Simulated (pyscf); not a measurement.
PySCF, gas phase, ωB97X-D3(BJ)/def2-SVP geometries.

### Question
Estimate by transition-state theory the rate constant of `[SH][CH2][ZnH]` + `[H][H]` → `[CH3][SH]` + `[ZnH2]` (singlet surface; C–Zn, H–Zn, H–H broken, C–H and two H–Zn formed) at 900 K, with ωB97M-D3(BJ)/def2-TZVP energies (ideal gas, 1 atm, RRHO with modes under 100 cm⁻¹ raised to 100, one conformer, R ln 2 for chiral ones without a mode under 150 cm⁻¹; no tunnelling).

### Answer
The electronic barrier is 67.1 kcal/mol and the thermal terms add +26.2, so ΔG‡ = 93.3 kcal/mol. With k_BT/h = 1.88e+13 s⁻¹ and RT = 1.788 kcal/mol, and a volume of 1.23e-19 cm³ per molecule at 1 atm, k = 5.2e-29 cm³ molecule⁻¹ s⁻¹. Wigner's tunnelling factor for 862i cm⁻¹ would be 1.08. A shift of 1 kcal/mol in the barrier changes k by a factor 1.7. On the product side the descent ends in an adduct with a S–Zn contact (not fully relaxed), 9.1 kcal/mol under the separated species and 85.9 kcal/mol under the saddle at ωB97X-D3(BJ)/def2-TZVP. In this step the hydrogen first bound to zinc moves to carbon, and both atoms of H₂ end on zinc. HS–CH₂–ZnH lies 38.1 kcal/mol over its isomer H₃C–Zn–SH (electronic energy, ωB97M-D3(BJ)/def2-TZVP). One saddle was located; it need not be the lowest between these sides. Elements up to Kr have no core potential and no relativistic terms here.
